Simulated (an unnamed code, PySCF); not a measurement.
A molecule has these computed properties:

| Property | Value |
|---|---|
| orbital gap (HF/def2-TZVPD, PySCF; gas phase, geometry B3LYP-D3(BJ)/def2-SVP) | 13.86 eV |
| atomisation energy De (RI-MP2/CBS(def2-TZVPPD,def2-QZVPPD)+[CCSD(T)-MP2]/def2-TZVPPD, the unnamed code; geometry B3LYP-D3(BJ)/def2-TZVP (unnamed code). Frozen core, no spin-orbit coupling) | 323.4 kcal/mol |
| dipole moment (HF/def2-TZVPD, PySCF; gas phase, geometry B3LYP-D3(BJ)/def2-SVP) | 4.32 D |
| mean static polarisability (PBE/def2-TZVPD, PySCF; gas phase, geometry B3LYP-D3(BJ)/def2-SVP) | 40.0 bohr³ |
| highest occupied level (PBE/def2-TZVPD, PySCF; gas phase, geometry PBE-D3(BJ)/def2-SVP) | -8.61 eV |
| mean static polarisability (M06-2X/def2-TZVPD, PySCF; gas phase, geometry PBE-D3(BJ)/def2-SVP) | 37.3 bohr³ |
| mean static polarisability (HF/def2-TZVPD, PySCF; gas phase, geometry B3LYP-D3(BJ)/def2-SVP) | 34.2 bohr³ |
| dipole moment (PBE/def2-TZVPD, PySCF; gas phase, geometry B3LYP-D3(BJ)/def2-SVP) | 3.78 D |
| highest occupied level (M06-2X/def2-TZVPD, PySCF; gas phase, geometry PBE-D3(BJ)/def2-SVP) | -11.40 eV |

Q: Identify it.
A) F2Sc (SMILES [F][Sc][F], multiplicity 2)
B) F3Sb (SMILES [F][Sb]([F])[F])
C) F3N (SMILES FN(F)F)
D) C2HF2 (SMILES [CH]=C(F)F, multiplicity 2)

A: B, F3Sb (SMILES [F][Sb]([F])[F]). The others differ: F2Sc (SMILES [F][Sc][F], multiplicity 2) has mean static polarisability 90.7 bohr³ (PBE/def2-TZVPD, PySCF; gas phase, geometry PBE-D3(BJ)/def2-TZVP) and dipole moment 2.96 D (PBE/def2-TZVPD, PySCF; gas phase, geometry PBE-D3(BJ)/def2-TZVP); F3N (SMILES FN(F)F) has dipole moment 0.15 D (PBE/def2-TZVPD, PySCF; gas phase, geometry B3LYP-D3(BJ)/def2-TZVP) and mean static polarisability 20.0 bohr³ (PBE/def2-TZVPD, PySCF; gas phase, geometry B3LYP-D3(BJ)/def2-TZVP); C2HF2 (SMILES [CH]=C(F)F, multiplicity 2) has dipole moment 1.10 D (PBE/def2-TZVPD, PySCF; gas phase, geometry PBE0-D3(BJ)/def2-TZVP) and mean static polarisability 28.4 bohr³ (PBE/def2-TZVPD, PySCF; gas phase, geometry PBE0-D3(BJ)/def2-TZVP).

The unnamed code is a program for electronic structure.
